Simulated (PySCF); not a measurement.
# BH₆PSi: core binding energies at several levels of theory, part 2 of 3

PySCF 2.14.0. Atoms count from 0. The steps go on from the part before.

**6. X-ray photoelectron lines: PBE, X2C**

Job settings and geometry (Å):

```
{"job": {"kind": "xps", "xc": "PBE"}, "charge": 0, "multiplicity": 1}
B     -1.765404    -0.384509    -0.240524
P     -0.479977     0.065254     1.013667
Si     1.410772     0.496222    -0.111458
H     -2.570566    -1.250439    -0.001282
H     -1.865248     0.298829    -1.230726
H     -0.202174    -1.108859     1.761794
H      1.915761    -0.667767    -0.899490
H      2.465890     0.914724     0.857679
H      1.086985     1.625987    -1.029909
```

Method: delta-SCF UKS PBE, pcX-2 on the ionised atom, pcseg-1 elsewhere, spin-free X2C.

The program printed:

```text
ground state, core basis on atom 0 (B), 111 functions
  cycle   1  E = -660.16886523  |g| = 2.49e-01
  cycle   2  E = -660.13721591  |g| = 3.62e-01
  cycle   3  E = -660.19150095  |g| = 6.94e-02
  cycle   4  E = -660.19322518  |g| = 2.95e-02
  cycle   5  E = -660.19356440  |g| = 5.56e-03
  cycle   6  E = -660.19357759  |g| = 9.57e-04
  cycle   7  E = -660.19357845  |g| = 3.16e-04
  E(ground) = -660.19348208 Eh
hole in B 1s of atom 0
  cycle   1  E = -652.59216886  |g| = 1.17e+00
  cycle   2  E = -650.64569277  |g| = 2.02e+00
  cycle   3  E = -652.86580043  |g| = 4.40e-01
  cycle   4  E = -652.78484012  |g| = 5.64e-01
  cycle   5  E = -653.02149181  |g| = 1.36e-01
  cycle   6  E = -653.03665676  |g| = 4.95e-02
  cycle   7  E = -653.03847410  |g| = 2.25e-02
  cycle   8  E = -653.03895582  |g| = 1.46e-02
  cycle   9  E = -653.03933418  |g| = 4.70e-03
  cycle  10  E = -653.03939144  |g| = 2.70e-03
  cycle  11  E = -653.03939775  |g| = 9.17e-04
  cycle  12  E = -653.03939625  |g| = 2.35e-04
  E(ion) = -653.03928611 Eh   <S^2> = 0.9775   hole on atom = 1.000   binding energy = 194.676 eV
ground state, core basis on atom 1 (P), 122 functions
  cycle   1  E = -660.29529282  |g| = 3.08e-01
  cycle   2  E = -660.29535559  |g| = 3.61e-02
  cycle   3  E = -660.29531750  |g| = 2.79e-02
  cycle   4  E = -660.29544273  |g| = 7.85e-03
  cycle   5  E = -660.29546521  |g| = 2.40e-03
  cycle   6  E = -660.29546769  |g| = 3.50e-04
  E(ground) = -660.29545572 Eh
hole in P 1s of atom 1
  cycle   1  E = -580.27056334  |g| = 4.79e+00
  cycle   2  E = -580.11070346  |g| = 2.45e+00
  cycle   3  E = -580.14120161  |g| = 1.33e+00
  cycle   4  E = -581.25087243  |g| = 5.03e-01
  cycle   5  E = -581.40824152  |g| = 1.96e-01
  cycle   6  E = -581.42967956  |g| = 7.07e-02
  cycle   7  E = -581.43284261  |g| = 1.20e-02
  cycle   8  E = -581.43293282  |g| = 1.97e-03
  cycle   9  E = -581.43293492  |g| = 3.28e-04
  E(ion) = -581.43292907 Eh   <S^2> = 0.7514   hole on atom = 1.000   binding energy = 2145.959 eV
hole in P 2p of atom 1
  cycle   1  E = -654.91625911  |g| = 1.38e+00
  cycle   2  E = -654.55777699  |g| = 1.40e+00
  cycle   3  E = -655.23966815  |g| = 3.06e-01
  cycle   4  E = -655.29722460  |g| = 1.38e-01
  cycle   5  E = -655.30806391  |g| = 5.78e-02
  cycle   6  E = -655.31021671  |g| = 4.14e-03
  cycle   7  E = -655.31022390  |g| = 2.41e-03
  cycle   8  E = -655.31022861  |g| = 2.28e-04
  E(ion) = -655.31033065 Eh   <S^2> = 0.7519   hole on atom = 1.002   binding energy = 135.652 eV
  2p3/2 = 135.405 eV   2p1/2 = 136.294 eV
ground state, core basis on atom 2 (Si), 122 functions
  cycle   1  E = -660.26533620  |g| = 2.66e-01
  cycle   2  E = -660.26523594  |g| = 4.24e-02
  cycle   3  E = -660.26468431  |g| = 4.96e-02
  cycle   4  E = -660.26542330  |g| = 1.69e-02
  cycle   5  E = -660.26553728  |g| = 2.22e-03
  cycle   6  E = -660.26553986  |g| = 2.69e-04
  E(ground) = -660.26546241 Eh
hole in Si 1s of atom 2
  cycle   1  E = -591.42233924  |g| = 4.42e+00
  cycle   2  E = -590.94216294  |g| = 2.47e+00
  cycle   3  E = -591.61526171  |g| = 1.05e+00
  cycle   4  E = -592.33273108  |g| = 4.84e-01
  cycle   5  E = -592.49879288  |g| = 1.60e-01
  cycle   6  E = -592.51189395  |g| = 8.12e-02
  cycle   7  E = -592.51703802  |g| = 2.15e-02
  cycle   8  E = -592.51743197  |g| = 3.49e-03
  cycle   9  E = -592.51744071  |g| = 1.27e-03
  cycle  10  E = -592.51744077  |g| = 1.47e-04
  E(ion) = -592.51740622 Eh   <S^2> = 0.7516   hole on atom = 1.000   binding energy = 1843.519 eV
hole in Si 2p of atom 2
  cycle   1  E = -656.00819500  |g| = 1.23e+00
  cycle   2  E = -655.51341775  |g| = 1.37e+00
  cycle   3  E = -656.23320816  |g| = 3.60e-01
  cycle   4  E = -656.33111231  |g| = 1.39e-01
  cycle   5  E = -656.34490134  |g| = 4.96e-02
  cycle   6  E = -656.34658407  |g| = 1.40e-02
  cycle   7  E = -656.34674296  |g| = 3.55e-03
  cycle   8  E = -656.34675314  |g| = 1.30e-03
  cycle   9  E = -656.34675456  |g| = 1.32e-04
  E(ion) = -656.34667147 Eh   <S^2> = 0.7523   hole on atom = 1.002   binding energy = 106.636 eV
  2p3/2 = 106.395 eV   2p1/2 = 107.019 eV
```

Run time: 7.9 s. Hardware: 1 thread of Arm Neoverse V2, shared host; peak memory 0.45 GiB.

The holes in one table. −ε is the ground-state orbital energy:

```tsv
hole	stands for	environment	ΔSCF (eV; 2p as the shell's mean)	−ε (eV)	⟨S²⟩
B1s on B0	B0	boron bonded to P, 2 H	194.68 (doubtful)	177.5	0.977
P1s on P1	P1	phosphorus bonded to B, Si, H	2145.96	2081.4	0.751
P2p on P1	P1	phosphorus bonded to B, Si, H	135.70	122.9	0.752
Si1s on Si2	Si2	silicon bonded to P, 3 H	1843.52	1784.0	0.752
Si2p on Si2	Si2	silicon bonded to P, 3 H	106.60	94.6	0.752
```

Doubtful: the ion did not converge, its hole moved, or its ⟨S²⟩ is well above 0.75.

With the spin-orbit splitting: P1 2p3/2 135.40, 2p1/2 136.29 eV; Si2 2p3/2 106.40, 2p1/2 107.02 eV. The table gives each 2p level as the mean over the whole 2p shell (two parts 2p3/2, one part 2p1/2), which differs a little from the single hole in the log.

**7. Core-electron binding energies: HF, X2C**

The job, as its differences from that of step 6:

```diff
@@ -1,2 +1,2 @@
-{"job": {"kind": "xps", "xc": "PBE"}, "charge": 0, "multiplicity": 1}
+{"job": {"kind": "xps", "xc": "HF"}, "charge": 0, "multiplicity": 1}
 B     -1.765404    -0.384509    -0.240524
```

Method: delta-SCF UKS HF, pcX-2 on the ionised atom, pcseg-1 elsewhere, spin-free X2C.

The program printed:

```text
ground state, core basis on atom 0 (B), 111 functions
  cycle   1  E = -659.04165288  |g| = 2.81e-01
  cycle   2  E = -659.08197309  |g| = 8.00e-02
  cycle   3  E = -659.08580200  |g| = 2.49e-02
  cycle   4  E = -659.08621309  |g| = 5.46e-03
  cycle   5  E = -659.08624861  |g| = 2.30e-03
  cycle   6  E = -659.08625540  |g| = 6.81e-04
  cycle   7  E = -659.08625610  |g| = 2.15e-04
  E(ground) = -659.08625610 Eh
hole in B 1s of atom 0
  cycle   1  E = -651.46279352  |g| = 1.14e+00
  cycle   2  E = -651.60611340  |g| = 7.28e-01
  cycle   3  E = -651.86336932  |g| = 1.89e-01
  cycle   4  E = -651.88550372  |g| = 3.06e-02
  cycle   5  E = -651.88750595  |g| = 2.22e-02
  cycle   6  E = -651.88965667  |g| = 2.21e-02
  cycle   7  E = -651.88982268  |g| = 2.23e-02
  cycle   8  E = -651.88480678  |g| = 1.50e-02
  cycle   9  E = -651.88371122  |g| = 8.15e-03
  cycle  10  E = -651.88366699  |g| = 4.72e-03
  cycle  11  E = -651.88372626  |g| = 1.81e-03
  cycle  12  E = -651.88370055  |g| = 2.19e-03
  cycle  13  E = -651.88370499  |g| = 3.33e-04
  E(ion) = -651.88370499 Eh   <S^2> = 0.8153   hole on atom = 1.000   binding energy = 195.991 eV
ground state, core basis on atom 1 (P), 122 functions
  cycle   1  E = -659.18938358  |g| = 8.31e-02
  cycle   2  E = -659.18954430  |g| = 6.50e-03
  cycle   3  E = -659.18955306  |g| = 1.69e-03
  cycle   4  E = -659.18955439  |g| = 6.53e-04
  cycle   5  E = -659.18955479  |g| = 2.20e-04
  E(ground) = -659.18955479 Eh
hole in P 1s of atom 1
  cycle   1  E = -579.04259344  |g| = 4.68e+00
  cycle   2  E = -580.03530718  |g| = 1.09e+00
  cycle   3  E = -580.16651716  |g| = 1.09e-01
  cycle   4  E = -580.17008153  |g| = 1.85e-02
  cycle   5  E = -580.17025341  |g| = 4.11e-03
  cycle   6  E = -580.17028080  |g| = 2.00e-03
  cycle   7  E = -580.17028978  |g| = 1.01e-03
  cycle   8  E = -580.17029274  |g| = 4.23e-04
  E(ion) = -580.17029274 Eh   <S^2> = 0.7543   hole on atom = 1.000   binding energy = 2150.224 eV
hole in P 2p of atom 1
  cycle   1  E = -653.82248834  |g| = 1.35e+00
  cycle   2  E = -654.15456559  |g| = 4.83e-01
  cycle   3  E = -654.20441959  |g| = 2.67e-02
  cycle   4  E = -654.20501897  |g| = 1.03e-02
  cycle   5  E = -654.20516074  |g| = 5.46e-03
  cycle   6  E = -654.20525235  |g| = 4.57e-03
  cycle   7  E = -654.20523810  |g| = 2.49e-03
  cycle   8  E = -654.20524167  |g| = 7.54e-04
  cycle   9  E = -654.20524300  |g| = 2.66e-04
  E(ion) = -654.20524300 Eh   <S^2> = 0.7628   hole on atom = 1.002   binding energy = 135.630 eV
  2p3/2 = 135.342 eV   2p1/2 = 136.193 eV
ground state, core basis on atom 2 (Si), 122 functions
  cycle   1  E = -659.15999313  |g| = 7.19e-02
  cycle   2  E = -659.16015781  |g| = 6.33e-03
  cycle   3  E = -659.16016791  |g| = 1.57e-03
  cycle   4  E = -659.16016926  |g| = 6.16e-04
  cycle   5  E = -659.16016958  |g| = 1.58e-04
  E(ground) = -659.16016958 Eh
hole in Si 1s of atom 2
  cycle   1  E = -590.20056080  |g| = 4.32e+00
  cycle   2  E = -591.14498296  |g| = 1.02e+00
  cycle   3  E = -591.25690116  |g| = 9.22e-02
  cycle   4  E = -591.26003622  |g| = 1.91e-02
  cycle   5  E = -591.26030300  |g| = 5.48e-03
  cycle   6  E = -591.26036611  |g| = 2.58e-03
  cycle   7  E = -591.26038609  |g| = 1.20e-03
  cycle   8  E = -591.26039091  |g| = 5.99e-04
  cycle   9  E = -591.26039228  |g| = 2.26e-04
  E(ion) = -591.26039228 Eh   <S^2> = 0.7556   hole on atom = 1.000   binding energy = 1847.647 eV
hole in Si 2p of atom 2
  cycle   1  E = -654.91269942  |g| = 1.20e+00
  cycle   2  E = -655.20229196  |g| = 4.12e-01
  cycle   3  E = -655.23922362  |g| = 3.18e-02
  cycle   4  E = -655.24007165  |g| = 1.28e-02
  cycle   5  E = -655.24029178  |g| = 6.37e-03
  cycle   6  E = -655.24040969  |g| = 2.99e-03
  cycle   7  E = -655.24044264  |g| = 1.31e-03
  cycle   8  E = -655.24044934  |g| = 5.97e-04
  cycle   9  E = -655.24045090  |g| = 2.58e-04
  E(ion) = -655.24045090 Eh   <S^2> = 0.7660   hole on atom = 1.002   binding energy = 106.661 eV
  2p3/2 = 106.454 eV   2p1/2 = 107.048 eV
```

Wall time 7.3 s (1 thread of Arm Neoverse V2, shared host); peak memory 0.45 GiB.

The holes in one table. −ε is the ground-state orbital energy:

```tsv
hole	stands for	environment	ΔSCF (eV; 2p as the shell's mean)	−ε (eV)	⟨S²⟩
B1s on B0	B0	boron bonded to P, 2 H	195.99	207.4	0.815
P1s on P1	P1	phosphorus bonded to B, Si, H	2150.22	2180.9	0.754
P2p on P1	P1	phosphorus bonded to B, Si, H	135.63	146.0	0.763
Si1s on Si2	Si2	silicon bonded to P, 3 H	1847.65	1876.5	0.756
Si2p on Si2	Si2	silicon bonded to P, 3 H	106.65	115.6	0.766
```

With the spin-orbit splitting: P1 2p3/2 135.34, 2p1/2 136.19 eV; Si2 2p3/2 106.45, 2p1/2 107.05 eV. The table gives each 2p level as the mean over the whole 2p shell (two parts 2p3/2, one part 2p1/2), which differs a little from the single hole in the log.

**8. Core holes by ΔSCF: SCAN, X2C**

The job, as its differences from that of step 7:

```diff
@@ -1,2 +1,2 @@
-{"job": {"kind": "xps", "xc": "HF"}, "charge": 0, "multiplicity": 1}
+{"job": {"kind": "xps", "basis": "pcX-1"}, "charge": 0, "multiplicity": 1}
 B     -1.765404    -0.384509    -0.240524
```

With the program's defaults for keys left out, this is: delta-SCF UKS SCAN, pcX-1 on the ionised atom, pcseg-1 elsewhere, spin-free X2C.

The program printed:

```text
ground state, core basis on atom 0 (B), 90 functions
  cycle   1  E = -660.51794329  |g| = 2.11e-01
  cycle   2  E = -660.51050589  |g| = 2.50e-01
  cycle   3  E = -660.53549554  |g| = 4.48e-02
  cycle   4  E = -660.53608469  |g| = 2.46e-02
  cycle   5  E = -660.53632382  |g| = 4.47e-03
  cycle   6  E = -660.53633015  |g| = 8.38e-04
  cycle   7  E = -660.53632930  |g| = 3.24e-04
  E(ground) = -660.58999865 Eh
hole in B 1s of atom 0
  cycle   1  E = -652.91757636  |g| = 1.15e+00
  cycle   2  E = -651.42554139  |g| = 1.79e+00
  cycle   3  E = -653.16536716  |g| = 4.54e-01
  cycle   4  E = -653.14673670  |g| = 4.97e-01
  cycle   5  E = -653.34378789  |g| = 8.78e-02
  cycle   6  E = -653.35042336  |g| = 3.83e-02
  cycle   7  E = -653.35254966  |g| = 2.73e-02
  cycle   8  E = -653.35375629  |g| = 2.60e-02
  cycle   9  E = -653.35490961  |g| = 1.93e-02
  cycle  10  E = -653.35541404  |g| = 7.82e-03
  cycle  11  E = -653.35546897  |g| = 2.12e-03
  cycle  12  E = -653.35547640  |g| = 8.08e-04
  cycle  13  E = -653.35547652  |g| = 3.30e-04
  E(ion) = -653.41030635 Eh   <S^2> = 1.1684   hole on atom = 1.000   binding energy = 195.369 eV
ground state, core basis on atom 1 (P), 102 functions
  cycle   1  E = -660.65310817  |g| = 2.12e-01
  cycle   2  E = -660.65277417  |g| = 4.55e-02
  cycle   3  E = -660.65180104  |g| = 7.10e-02
  cycle   4  E = -660.65350685  |g| = 7.44e-03
  cycle   5  E = -660.65352549  |g| = 3.08e-03
  cycle   6  E = -660.65352943  |g| = 2.05e-04
  E(ground) = -660.67489960 Eh
hole in P 1s of atom 1
  cycle   1  E = -580.49689377  |g| = 4.72e+00
  cycle   2  E = -580.76631845  |g| = 2.10e+00
  cycle   3  E = -581.10953106  |g| = 9.15e-01
  cycle   4  E = -581.58515842  |g| = 3.16e-01
  cycle   5  E = -581.64884657  |g| = 9.05e-02
  cycle   6  E = -581.65373227  |g| = 3.40e-02
  cycle   7  E = -581.65449507  |g| = 5.29e-03
  cycle   8  E = -581.65451225  |g| = 2.51e-03
  cycle   9  E = -581.65451611  |g| = 2.57e-04
  E(ion) = -581.67719059 Eh   <S^2> = 0.7519   hole on atom = 1.000   binding energy = 2149.637 eV
hole in P 2p of atom 1
  cycle   1  E = -655.22929616  |g| = 1.38e+00
  cycle   2  E = -655.13013227  |g| = 1.17e+00
  cycle   3  E = -655.58669642  |g| = 2.35e-01
  cycle   4  E = -655.62092250  |g| = 8.70e-02
  cycle   5  E = -655.62551110  |g| = 3.15e-02
  cycle   6  E = -655.62617191  |g| = 8.10e-03
  cycle   7  E = -655.62621727  |g| = 2.47e-03
  cycle   8  E = -655.62622232  |g| = 9.53e-04
  cycle   9  E = -655.62622427  |g| = 2.04e-04
  E(ion) = -655.65933419 Eh   <S^2> = 0.7544   hole on atom = 1.002   binding energy = 136.480 eV
  2p3/2 = 136.239 eV   2p1/2 = 137.124 eV
ground state, core basis on atom 2 (Si), 102 functions
  cycle   1  E = -660.63379818  |g| = 1.87e-01
  cycle   2  E = -660.63271381  |g| = 7.56e-02
  cycle   3  E = -660.63227964  |g| = 7.81e-02
  cycle   4  E = -660.63470980  |g| = 1.22e-02
  cycle   5  E = -660.63476189  |g| = 3.73e-03
  cycle   6  E = -660.63476561  |g| = 3.28e-04
  E(ground) = -660.64443225 Eh
hole in Si 1s of atom 2
  cycle   1  E = -591.69008985  |g| = 4.35e+00
  cycle   2  E = -591.74618267  |g| = 2.11e+00
  cycle   3  E = -592.29810679  |g| = 7.71e-01
  cycle   4  E = -592.67677974  |g| = 3.06e-01
  cycle   5  E = -592.74994195  |g| = 7.39e-02
  cycle   6  E = -592.75314210  |g| = 3.57e-02
  cycle   7  E = -592.75406547  |g| = 1.14e-02
  cycle   8  E = -592.75417425  |g| = 3.10e-03
  cycle   9  E = -592.75418058  |g| = 9.12e-04
  cycle  10  E = -592.75418081  |g| = 1.44e-04
  E(ion) = -592.77268012 Eh   <S^2> = 0.7524   hole on atom = 1.000   binding energy = 1846.884 eV
hole in Si 2p of atom 2
  cycle   1  E = -656.34562514  |g| = 1.23e+00
  cycle   2  E = -656.14722749  |g| = 1.11e+00
  cycle   3  E = -656.60843600  |g| = 2.77e-01
  cycle   4  E = -656.66767059  |g| = 9.26e-02
  cycle   5  E = -656.67416870  |g| = 2.70e-02
  cycle   6  E = -656.67467774  |g| = 8.12e-03
  cycle   7  E = -656.67472572  |g| = 2.99e-03
  cycle   8  E = -656.67473331  |g| = 8.79e-04
  cycle   9  E = -656.67473398  |g| = 2.31e-04
  E(ion) = -656.69615497 Eh   <S^2> = 0.7528   hole on atom = 1.002   binding energy = 107.438 eV
  2p3/2 = 107.208 eV   2p1/2 = 107.829 eV
```

Wall time 9.7 s (1 thread of Arm Neoverse V2, shared host); peak memory 0.45 GiB.

Binding energies by hole, beside the orbital energy of the ground state; the difference holds orbital relaxation and, for a density functional, its self-interaction error:

```tsv
hole	stands for	environment	ΔSCF (eV; 2p as the shell's mean)	−ε (eV)	⟨S²⟩
B1s on B0	B0	boron bonded to P, 2 H	195.37 (doubtful)	180.4	1.168
P1s on P1	P1	phosphorus bonded to B, Si, H	2149.64	2092.7	0.752
P2p on P1	P1	phosphorus bonded to B, Si, H	136.53	125.8	0.754
Si1s on Si2	Si2	silicon bonded to P, 3 H	1846.88	1793.9	0.752
Si2p on Si2	Si2	silicon bonded to P, 3 H	107.41	96.8	0.753
```

Doubtful: the ion did not converge, its hole moved, or its ⟨S²⟩ is well above 0.75.

With the spin-orbit splitting: P1 2p3/2 136.24, 2p1/2 137.12 eV; Si2 2p3/2 107.21, 2p1/2 107.83 eV. The table gives each 2p level as the mean over the whole 2p shell (two parts 2p3/2, one part 2p1/2), which differs a little from the single hole in the log.

**9. X-ray photoelectron lines: SCAN, X2C**

The job, as its differences from that of step 8:

```diff
@@ -1,2 +1,2 @@
-{"job": {"kind": "xps", "basis": "pcX-1"}, "charge": 0, "multiplicity": 1}
+{"job": {"kind": "xps", "basis": "def2-TZVP"}, "charge": 0, "multiplicity": 1}
 B     -1.765404    -0.384509    -0.240524
```

Level: delta-SCF UKS SCAN, def2-TZVP on the ionised atom, pcseg-1 elsewhere, spin-free X2C.

The program printed:

```text
ground state, core basis on atom 0 (B), 97 functions
  cycle   1  E = -660.52848779  |g| = 2.22e-01
  cycle   2  E = -660.51748747  |g| = 2.74e-01
  cycle   3  E = -660.54739076  |g| = 5.08e-02
  cycle   4  E = -660.54817010  |g| = 2.71e-02
  cycle   5  E = -660.54844907  |g| = 4.94e-03
  cycle   6  E = -660.54846311  |g| = 8.67e-04
  cycle   7  E = -660.54846261  |g| = 2.98e-04
  E(ground) = -660.60204378 Eh
hole in B 1s of atom 0
  cycle   1  E = -652.92619607  |g| = 1.13e+00
  cycle   2  E = -651.47398421  |g| = 1.63e+00
  cycle   3  E = -653.10165684  |g| = 5.18e-01
  cycle   4  E = -653.21343386  |g| = 4.00e-01
  cycle   5  E = -653.33818793  |g| = 1.01e-01
  cycle   6  E = -653.34707814  |g| = 3.51e-02
  cycle   7  E = -653.34894949  |g| = 2.37e-02
  cycle   8  E = -653.35002407  |g| = 2.38e-02
  cycle   9  E = -653.35116979  |g| = 2.13e-02
  cycle  10  E = -653.35207408  |g| = 1.11e-02
  cycle  11  E = -653.35220132  |g| = 3.76e-03
  cycle  12  E = -653.35221840  |g| = 1.31e-03
  cycle  13  E = -653.35221951  |g| = 4.80e-04
  E(ion) = -653.40735123 Eh   <S^2> = 1.1566   hole on atom = 1.000   binding energy = 195.778 eV
ground state, core basis on atom 1 (P), 99 functions
  cycle   1  E = -660.57419172  |g| = 3.41e-02
  cycle   2  E = -660.57379475  |g| = 4.75e-02
  cycle   3  E = -660.57461341  |g| = 6.35e-03
  cycle   4  E = -660.57461744  |g| = 4.07e-03
  cycle   5  E = -660.57462774  |g| = 3.59e-04
  E(ground) = -660.59755383 Eh
hole in P 1s of atom 1
  cycle   1  E = -580.39811878  |g| = 3.20e+00
  cycle   2  E = -580.52289627  |g| = 1.73e+00
  cycle   3  E = -580.96754698  |g| = 7.98e-01
  cycle   4  E = -581.39484733  |g| = 2.14e-01
  cycle   5  E = -581.42067385  |g| = 1.06e-01
  cycle   6  E = -581.42860157  |g| = 1.54e-02
  cycle   7  E = -581.42872857  |g| = 6.89e-03
  cycle   8  E = -581.42876168  |g| = 9.82e-04
  cycle   9  E = -581.42876314  |g| = 3.62e-04
  E(ion) = -581.45276704 Eh   <S^2> = 0.7519   hole on atom = 1.000   binding energy = 2153.639 eV
hole in P 2p of atom 1
  cycle   1  E = -655.14769592  |g| = 1.33e+00
  cycle   2  E = -654.98115700  |g| = 1.12e+00
  cycle   3  E = -655.47411275  |g| = 2.87e-01
  cycle   4  E = -655.53199629  |g| = 9.20e-02
  cycle   5  E = -655.53697936  |g| = 4.23e-02
  cycle   6  E = -655.53820974  |g| = 5.76e-03
  cycle   7  E = -655.53822804  |g| = 3.81e-03
  cycle   8  E = -655.53823801  |g| = 8.20e-04
  cycle   9  E = -655.53824056  |g| = 2.53e-04
  E(ion) = -655.57403639 Eh   <S^2> = 0.7545   hole on atom = 1.002   binding energy = 136.697 eV
  2p3/2 = 136.456 eV   2p1/2 = 137.328 eV
ground state, core basis on atom 2 (Si), 99 functions
  cycle   1  E = -660.58032133  |g| = 5.57e-02
  cycle   2  E = -660.57925305  |g| = 6.72e-02
  cycle   3  E = -660.58076385  |g| = 2.00e-02
  cycle   4  E = -660.58092113  |g| = 2.67e-03
  cycle   5  E = -660.58092435  |g| = 4.74e-04
  E(ground) = -660.59163963 Eh
hole in Si 1s of atom 2
  cycle   1  E = -591.61692886  |g| = 2.95e+00
  cycle   2  E = -591.51443372  |g| = 1.75e+00
  cycle   3  E = -592.12935969  |g| = 7.01e-01
  cycle   4  E = -592.52617780  |g| = 2.03e-01
  cycle   5  E = -592.55723055  |g| = 6.48e-02
  cycle   6  E = -592.56004962  |g| = 2.41e-02
  cycle   7  E = -592.56047465  |g| = 8.79e-03
  cycle   8  E = -592.56053851  |g| = 1.70e-03
  cycle   9  E = -592.56054150  |g| = 6.74e-04
  cycle  10  E = -592.56054110  |g| = 2.08e-04
  E(ion) = -592.57984769 Eh   <S^2> = 0.7524   hole on atom = 1.000   binding energy = 1850.695 eV
hole in Si 2p of atom 2
  cycle   1  E = -656.29067474  |g| = 1.18e+00
  cycle   2  E = -656.01491299  |g| = 1.09e+00
  cycle   3  E = -656.51832639  |g| = 3.33e-01
  cycle   4  E = -656.60896225  |g| = 8.80e-02
  cycle   5  E = -656.61463020  |g| = 2.94e-02
  cycle   6  E = -656.61522855  |g| = 8.49e-03
  cycle   7  E = -656.61528740  |g| = 2.29e-03
  cycle   8  E = -656.61529041  |g| = 1.05e-03
  cycle   9  E = -656.61529205  |g| = 2.33e-04
  E(ion) = -656.63902953 Eh   <S^2> = 0.7527   hole on atom = 1.003   binding energy = 107.556 eV
  2p3/2 = 107.332 eV   2p1/2 = 107.943 eV
```

Run time: 11 s. Hardware: 1 thread of Arm Neoverse V2, shared host; peak memory 0.45 GiB.

The holes in one table. −ε is the ground-state orbital energy:

```tsv
hole	stands for	environment	ΔSCF (eV; 2p as the shell's mean)	−ε (eV)	⟨S²⟩
B1s on B0	B0	boron bonded to P, 2 H	195.78 (doubtful)	180.5	1.157
P1s on P1	P1	phosphorus bonded to B, Si, H	2153.64	2093.7	0.752
P2p on P1	P1	phosphorus bonded to B, Si, H	136.75	125.8	0.755
Si1s on Si2	Si2	silicon bonded to P, 3 H	1850.70	1794.8	0.752
Si2p on Si2	Si2	silicon bonded to P, 3 H	107.54	96.8	0.753
```

Doubtful: the ion did not converge, its hole moved, or its ⟨S²⟩ is well above 0.75.

With the spin-orbit splitting: P1 2p3/2 136.46, 2p1/2 137.33 eV; Si2 2p3/2 107.33, 2p1/2 107.94 eV. The table gives each 2p level as the mean over the whole 2p shell (two parts 2p3/2, one part 2p1/2), which differs a little from the single hole in the log.

(Continued in part 3 of 3.)
